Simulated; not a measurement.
Input for the program: R-B3LYP/def2-TZVPPD on CHN (SMILES C#N). Files ending in .json are basis or fitting sets from the Basis Set Exchange.

Input:
```yaml
crystal:
  periodic: [false, false, false]
  atoms:
    - {symbol: C, position_ang: [-0.65061802, 0.13229705, 0.32227154]}
    - {symbol: N, position_ang: [0.47092817, 0.11114744, 0.08739268]}
    - {symbol: H, position_ang: [-1.69294343, 0.15183990, 0.54699430]}
basis:
  gaussian:
    orbitals: def2-TZVPPD.json
hamiltonian:
  xc: {name: B3LYP}
scf: {lower_state_search: off}
```

### Question
Give the final energy of this run.

### Answer
-93.4650 hartree.
